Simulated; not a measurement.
A first try at a single point in a Gaussian basis of C3H4OS, SMILES C#CC(O)S, using the program, Python API.

Contents of `c3h4os.xyz`:
```text
9

C    -0.38750    1.35100   -1.41630
C    -0.02160    0.58790   -0.64090
C     0.46370   -0.39290    0.30310
O     0.76640   -1.61770   -0.35280
S    -0.65050   -0.64450    1.67470
H    -0.80610    2.12090   -2.13390
H     1.48800   -0.06640    0.72030
H    -0.14370   -2.03470   -0.33150
H    -0.62020    0.65010    2.16010
```

The script, `c3h4os.py`:
```python
"""Single point of C3H4OS in a Gaussian basis."""

from pathlib import Path

import dft as az
import numpy as np
import pandas as pd

BASIS = "cc-pVDZ"
FUNCTIONAL = "PBE"
DISPERSION = "d4"


def main() -> None:
    system = az.Crystal.molecule_from_extxyz("c3h4os.xyz")

    base = (
        system.calculation()
        .basis(gaussian=BASIS)
        .functional(FUNCTIONAL, dispersion=DISPERSION)
        .forces()
        .orbitals()
    )
    result = base.run(runs_dir="c3h4os_runs")
    data = result.report

    for key in ("converged", "energy_ev", "reference_energy_ev", "n_frozen", "n_occupied", "n_virtual"):
        print(f"{key:22s} {data[key]}")

    state = data["mean_field"]["state"]
    print(f"mean field: {state['energy']['hartree']:.7f} Ha, <S^2> = {abs(state['spin_squared']):.4f}, stability: {state.get('stability', {}).get('kind')}")

    symbols = [site.symbol for site in system.cartesian_sites]
    forces = np.array(data["forces_ev_ang"])
    print("largest force", round(float(np.linalg.norm(forces, axis=1).max()), 4), "eV/A, rms", round(float(np.sqrt((forces ** 2).mean())), 4))

    charges = data["charge_distribution"]
    table = pd.DataFrame({"atom": symbols, "mulliken": charges["mulliken_charges_e"], "lowdin": charges["lowdin_charges_e"]})
    print(table.round(3).to_string())
    print("dipole (e A):", np.round(charges["dipole_moment_e_ang"], 4) + 0.0)

    lines = Path(data["orbitals_path"]).read_text().splitlines()
    field_of = lambda key: [line.split("=")[1].strip() for line in lines if line.startswith(key)]
    orbitals = [(27.211386 * float(e), s, float(n)) for e, s, n in zip(field_of("Ene="), field_of("Spin="), field_of("Occup="))]
    homo = max(e for e, _, n in orbitals if n > 0.5)
    lumo = min(e for e, _, n in orbitals if n < 0.5)
    for e, spin, n in sorted(orbitals):
        if homo - 15 < e < lumo + 5:
            print(f"{spin:6s} {e:10.3f} eV  occupation {n:.0f}")


if __name__ == "__main__":
    main()
```

```console
$ python c3h4os.py
converged              True
Traceback (most recent call last):
  File "c3h4os.py", line 53, in <module>
    main()
    ~~~~^^
  File "c3h4os.py", line 28, in main
    print(f"{key:22s} {data[key]}")
                       ~~~~^^^^^
KeyError: 'energy_ev'
$ echo $?
1
```

Find the fault and give the corrected script.

The fault: the report has no such key (the free energy stands under free_energy_ev). Mended:

```diff
--- before
+++ after
@@ -26,3 +26,3 @@
 
-    for key in ("converged", "energy_ev", "reference_energy_ev", "n_frozen", "n_occupied", "n_virtual"):
+    for key in ("converged", "free_energy_ev", "reference_energy_ev", "n_frozen", "n_occupied", "n_virtual"):
         print(f"{key:22s} {data[key]}")
```

After the fix:

Running `python c3h4os.py` prints:
```text
converged              True
free_energy_ev         -16044.929952958
reference_energy_ev    -16044.737934224702
n_frozen               0
n_occupied             [23, 23]
n_virtual              [71, 71]
mean field: -589.6332436 Ha, <S^2> = 0.0000, stability: minimum
largest force 11.3352 eV/A, rms 2.8955
  atom  mulliken  lowdin
0    C    -0.580  -0.034
1    C     0.669  -0.143
2    C    -0.160  -0.328
3    O    -0.202   0.227
4    S    -0.078   0.251
5    H     0.011   0.056
6    H     0.085   0.023
7    H     0.153  -0.036
8    H     0.103  -0.016
dipole (e A): [-0.1515  0.2537  0.0234]
Alpha     -19.999 eV  occupation 2
Alpha     -18.603 eV  occupation 2
Alpha     -16.296 eV  occupation 2
Alpha     -13.383 eV  occupation 2
Alpha     -12.352 eV  occupation 2
Alpha     -11.838 eV  occupation 2
Alpha     -11.339 eV  occupation 2
Alpha      -9.045 eV  occupation 2
Alpha      -8.864 eV  occupation 2
Alpha      -7.360 eV  occupation 2
Alpha      -6.865 eV  occupation 2
Alpha      -6.559 eV  occupation 2
Alpha      -5.818 eV  occupation 2
Alpha      -1.046 eV  occupation 0
Alpha      -0.006 eV  occupation 0
Alpha       0.170 eV  occupation 0
Alpha       1.279 eV  occupation 0
Alpha       1.455 eV  occupation 0
Alpha       1.621 eV  occupation 0
Alpha       2.701 eV  occupation 0
```

What to keep in mind:
- Total energies depend on the basis set; only differences at equal settings carry meaning.
- The geometry is a force-field or estimated start, not a minimum of this method, and the basis set is short of its limit.
- The Löwdin charges here are taken after orthogonalising the functions within each atom; they differ from plain Löwdin charges, and their signs can be unphysical.
- Alpha marks a spatial orbital of a restricted run, filled by both spins.
- Total less reference energy is the dispersion correction.
- Levels such as HOMO and LUMO are orbital energies: with these approximate functionals they aren't the ionisation energy and electron affinity, and their gap isn't the fundamental gap.
- Wall time of the script: 3 s on 1 thread of Arm Neoverse V2, on a shared host, peak memory 0.24 GiB.
